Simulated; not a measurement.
# C4H6S: ranking of conformers

A script is to give a ranking of conformers; the system is C4H6S. SMILES: C#CSCC.

Program: the Python package of the program. Level of theory: MP2/6-31G*. These are calculated values, not measurements.

## (1) Starting point

The script builds its own geometries from the SMILES C#CSCC.

The script holds or builds the structure itself.

## (2) The script

Input file conformers_c4h6s.py:

```python
# -*- coding: utf-8 -*-
"""Rank force-field conformers of C4H6S by single points."""

import dft as az
from rdkit import Chem
from rdkit.Chem import AllChem


def main():
    rd = Chem.AddHs(Chem.MolFromSmiles("C#CSCC"))
    ids = list(AllChem.EmbedMultipleConfs(rd, numConfs=20, randomSeed=280, pruneRmsThresh=0.4))
    field = [energy for _, energy in AllChem.MMFFOptimizeMoleculeConfs(rd)]
    distinct = {round(e, 2): i for i, e in zip(ids, field)}
    chosen = sorted(distinct.items())[:4]
    found = []
    for force_field, index in chosen:
        system = az.Crystal.molecule()
        for atom, xyz in zip(rd.GetAtoms(), rd.GetConformer(index).GetPositions()):
            system = system.atom(atom.GetSymbol(), xyz.round(5).tolist())
        calc = system.calculation().basis(gaussian="6-31G*").correlation("MP2")
        found.append(calc.run(threads=1, pin="off").report["free_energy_ev"])
    print("conformer   MMFF (kcal/mol)   this level (eV)")
    for (force_field, index), e in zip(chosen, found):
        print(f"{index:9d} {force_field - chosen[0][0]:17.2f} {(e - min(found)):17.3f}")


if __name__ == "__main__":
    main()
```

## (3) The input behind the calls

The engine receives this input (first run):

```yaml
crystal:
  periodic: [false, false, false]
  atoms:
    - { symbol: C, position_ang: [3.10412, 0.52175, -0.5842] }
    - { symbol: C, position_ang: [2.11702, 0.08047, -0.06425] }
    - { symbol: S, position_ang: [0.73112, -0.54468, 0.67465] }
    - { symbol: C, position_ang: [-0.50771, 0.05638, -0.51114] }
    - { symbol: C, position_ang: [-1.89699, -0.37692, -0.07824] }
    - { symbol: H, position_ang: [3.98383, 0.91078, -1.04083] }
    - { symbol: H, position_ang: [-0.28769, -0.34694, -1.50511] }
    - { symbol: H, position_ang: [-0.46144, 1.14909, -0.56528] }
    - { symbol: H, position_ang: [-2.64047, -0.01287, -0.79517] }
    - { symbol: H, position_ang: [-2.15794, 0.031, 0.90426] }
    - { symbol: H, position_ang: [-1.98385, -1.46805, -0.03747] }
basis:
  gaussian:
    orbitals: "6-31G*"
correlation:
  method: mp2
```

## (4) Launch

Command:

```
python conformers_c4h6s.py
```

The log of the run:

```text
conformer   MMFF (kcal/mol)   this level (eV)
        0              0.00             0.010
        2              0.67             0.000
```

Run time: 3.3 s. Hardware: 1 thread of Arm Neoverse V1, shared host; peak memory 0.28 GiB.

## (5) What changed from run to run

The engine's inputs for the other runs:

Run 2, against run 1:

```diff
@@ -4,11 +4,11 @@
-    - { symbol: C, position_ang: [3.10412, 0.52175, -0.5842] }
-    - { symbol: C, position_ang: [2.11702, 0.08047, -0.06425] }
-    - { symbol: S, position_ang: [0.73112, -0.54468, 0.67465] }
-    - { symbol: C, position_ang: [-0.50771, 0.05638, -0.51114] }
-    - { symbol: C, position_ang: [-1.89699, -0.37692, -0.07824] }
-    - { symbol: H, position_ang: [3.98383, 0.91078, -1.04083] }
-    - { symbol: H, position_ang: [-0.28769, -0.34694, -1.50511] }
-    - { symbol: H, position_ang: [-0.46144, 1.14909, -0.56528] }
-    - { symbol: H, position_ang: [-2.64047, -0.01287, -0.79517] }
-    - { symbol: H, position_ang: [-2.15794, 0.031, 0.90426] }
-    - { symbol: H, position_ang: [-1.98385, -1.46805, -0.03747] }
+    - { symbol: C, position_ang: [2.59907, -0.00709, 0.79424] }
+    - { symbol: C, position_ang: [1.64769, -0.68157, 0.51244] }
+    - { symbol: S, position_ang: [0.31135, -1.63973, 0.11993] }
+    - { symbol: C, position_ang: [-0.64838, -0.43377, -0.8446] }
+    - { symbol: C, position_ang: [-1.34889, 0.57283, 0.05206] }
+    - { symbol: H, position_ang: [3.44583, 0.58666, 1.04758] }
+    - { symbol: H, position_ang: [-1.39782, -0.9882, -1.41876] }
+    - { symbol: H, position_ang: [0.00135, 0.07617, -1.56375] }
+    - { symbol: H, position_ang: [-0.63554, 1.17981, 0.61885] }
+    - { symbol: H, position_ang: [-1.95018, 1.2562, -0.55689] }
+    - { symbol: H, position_ang: [-2.02447, 0.07871, 0.75849] }
```

## (6) The runs side by side

One row for each of the 2 runs:

```
run  energy from run 2 (eV)  iterations in all  CPU time (s)
  1                  0.0103                 11           1.3
  2                  0.0000                 11           1.3
```

## (7) Outcome

```
        quantity     value
   runs compared         2
          lowest     run 2
next above it by  0.010 eV
```

In words: The structures are force-field minima, not relaxed at this level. Of those tried, run 2 is lowest; run 1 lies 0.010 eV above it, too close to rank at these settings. The conformers keep their force-field geometries.
